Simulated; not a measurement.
The input, for the program:

```yaml
crystal:
  periodic: [false, false, false]
  atoms:
    - {symbol: C, position_ang: [0.000000, 0.000000, 0.000000]}
    - {symbol: C, position_ang: [0.000000, 0.000000, 3.405000]}
basis:
  gaussian: {orbitals: 6-31G}
magnetization: {spin_polarized: false}
correlation: {method: ccsdtq, electrons: outside_noble_gas}
```

```sh
$ dft run in.yaml --threads 1 --pin off --events-out ev --progress --plain --max-ram 2393MiB
```

The program prints:

```
392 factors; integrals over basis functions are off by at most 3.7e-8 eV
mean field evaluation 1: about -2040.1858 eV, gradient 4.1e0 eV
mean field evaluation 2: about -2040.1851 eV, gradient 4.1e0 eV
mean field evaluation 4: about -2040.2806 eV, gradient 3.2e-1 eV
mean field evaluation 8: about -2040.2812 eV, gradient 5.5e-3 eV
mean field evaluation 16: about -2042.8122 eV, gradient 1.3e1 eV
mean field evaluation 32: about -2040.2812 eV, gradient 3.0e-3 eV
mean field evaluation 64: about -2045.2785 eV, gradient 7.7e0 eV
mean field evaluation 96: about -2045.4265 eV, gradient 3.7e-2 eV
mean field evaluation 128: about -2045.6396 eV, gradient 1.5e-1 eV
mean field evaluation 160: about -2045.7276 eV, gradient 7.1e-1 eV
...
cycle  91  -12.40090491 eV  change   -1.4e-6 eV  update   1.7e-6
cycle  92  -12.40090440 eV  change    5.1e-7 eV  update   7.9e-7
cycle  93  -12.40090357 eV  change    8.3e-7 eV  update   7.1e-7
cycle  94  -12.40090354 eV  change    2.8e-8 eV  update   4.1e-7
cycle  95  -12.40090416 eV  change   -6.2e-7 eV  update   3.3e-7
cycle  96  -12.40090441 eV  change   -2.5e-7 eV  update   2.0e-7
cycle  97  -12.40090466 eV  change   -2.5e-7 eV  update   1.7e-7
cycle  98  -12.40090451 eV  change    1.5e-7 eV  update   2.1e-7
cycle  99  -12.40090435 eV  change    1.6e-7 eV  update   8.4e-8
cycle 100  -12.40090418 eV  change    1.7e-7 eV  update   6.3e-8
WARN: these amplitudes may be one of several solutions (largest doubles amplitude 0.94, level shift 11.70 eV)
Total energy: -2052.68206076 eV, -75.4346743752 hartree
```

Ran on 1 thread of Arm Neoverse V1, shared host: 22 s wall, 0.19 GiB peak host memory.
